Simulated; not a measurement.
The molecule CS, closed-shell singlet (the spin of the measured ground state).

| level | bond energy D_e (kJ/mol) | minus measured |
|---|---|---|
| SVWN5/def2-TZVPP | 845.8 | 125.1 |
| PBE/def2-TZVPP | 752.7 | 32.1 |
| r2SCAN/def2-TZVPP | 706.7 | -13.9 |
| B97M-V/def2-TZVPP | 721.8 | 1.1 |
| B3LYP/def2-TZVPP | 696.6 | -24.0 |
| PBE0/def2-TZVPP | 703.8 | -16.8 |
| BHLYP/def2-TZVPP | 637.9 | -82.7 |
| CAM-B3LYP/def2-TZVPP | 686.8 | -33.8 |
| wB97X-V/def2-TZVPP | 703.2 | -17.4 |
| wB97M-V/def2-TZVPP | 720.2 | -0.4 |
| B2PLYP/def2-TZVPP | 706.2 | -14.4 |
| CCSD/def2-TZVPP | 649.8 | -70.8 |
| CCSD/def2-QZVPP | 662.1 | -58.6 |
| CCSD(T)/def2-TZVPP | 688.4 | -32.2 |
| CCSD(T)/def2-QZVPP | 701.7 | -18.9 |
| CCSD(T)/CBS(def2-TZVPP, def2-QZVPP) | 711.5 | -9.1 |

Measured: 720.6 kJ/mol (measured D0 [from 0 K enthalpies of formation in NIST CCCBDB] plus the zero-point energy at CCSD(T)/CBS(aug-cc-pV(Q+d)Z, aug-cc-pV(5+d)Z); spin–orbit terms not removed).

The rows run from 637.9 (BHLYP/def2-TZVPP) to 845.8 kJ/mol (SVWN5/def2-TZVPP). From def2-TZVPP to def2-QZVPP CCSD(T) changes by 13.3. The 11 functionals in def2-TZVPP without D3 or D4 span 207.9, from BHLYP to SVWN5.

D_e counts from the fitted minimum to each atom's lowest state at the same level, without counterpoise. The singlet is restricted.

Cores are frozen in the correlated methods. CBS(a, b) extrapolates the correlation energy as X⁻³ and adds the Hartree–Fock energy of set b.

Run with Gaussian orbitals. Each number belongs to the level named beside it.
